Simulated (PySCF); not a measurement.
Ligand series Mo(CO)5L. All species are isolated molecules in the gas phase. One relaxed conformer stands for each flexible species; it need not be the lowest. Multiplicities are imposed; where one is given, others were not computed. Strings in code marks are SMILES.

All values below come from B3LYP-D3(BJ)/def2-TZVP // BP86-D3(BJ)/def2-SVP (PySCF 2.14.0). All candidates: neutral, multiplicity 1. B3LYP has the VWN-RPA correlation part, as in Gaussian. 

The HOMO is -6.92 eV and the dipole moment is 0.60 D. The HOMO–LUMO gap comes out as 4.20 eV.

Name which member has these values.
A) [Mo(CO)5(CS)]
B) `C=C`
C) [Mo(CO)5(NH3)]
D) [Mo(CO)5(N2)]

A, [Mo(CO)5(CS)]. The others give `C=C`: -7.60 eV, 0.00 D, 7.36 eV; [Mo(CO)5(NH3)]: -6.24 eV, 6.45 D, 3.87 eV; [Mo(CO)5(N2)]: -6.98 eV, 1.28 D, 4.51 eV
